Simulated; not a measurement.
Input file for the program: FCI/cc-pVDZ on H2, a point of a bond scan (R = 1.116 Å).

Input:
```yaml
crystal:
  periodic: [false, false, false]
  atoms:
    - {symbol: H, position_ang: [-0.00000000, -0.00000000, -0.37197904]}
    - {symbol: H, position_ang: [0.00000000, 0.00000000, 0.74395808]}
basis:
  gaussian:
    orbitals: cc-pVDZ
magnetization: {spin_polarized: false}
correlation: {method: fci, electrons: outside_noble_gas}
```

Output:

```
WARN dft: RAYON_NUM_THREADS=2 ignored (pool sized by the plan → 2); use --threads N
Functional definition: HF
integrals: 0.00 GiB planned
132 factors; integrals over basis functions are off by at most 4.7e-8 eV
mean field: 0.03 GiB planned
mean field evaluation 1: about -29.2964 eV, gradient 2.7e0 eV
mean field evaluation 2: about -29.2961 eV, gradient 2.7e0 eV
mean field evaluation 4: about -29.3343 eV, gradient 1.9e-2 eV
mean field evaluation 8: about -29.3343 eV, gradient 5.6e-7 eV
mean field -29.33427181 eV, -1.0780146057 hartree, gradient 5.6e-7 eV, S^2 0.000000; 0 other end points of the search recorded, 0 dependent functions left out
reference -29.33427181 eV, -1.0780146057 hartree; 1, 1 occupied and 9, 9 virtual orbitals, 132 factors
configuration interaction: 0.00 GiB planned
state -30.50524414 eV, -1.1210470451 hartree
Total energy: -30.50524414 eV, -1.1210470451 hartree
```

Self-consistency was reached.

Cost: very roughly 0.09 core-seconds.
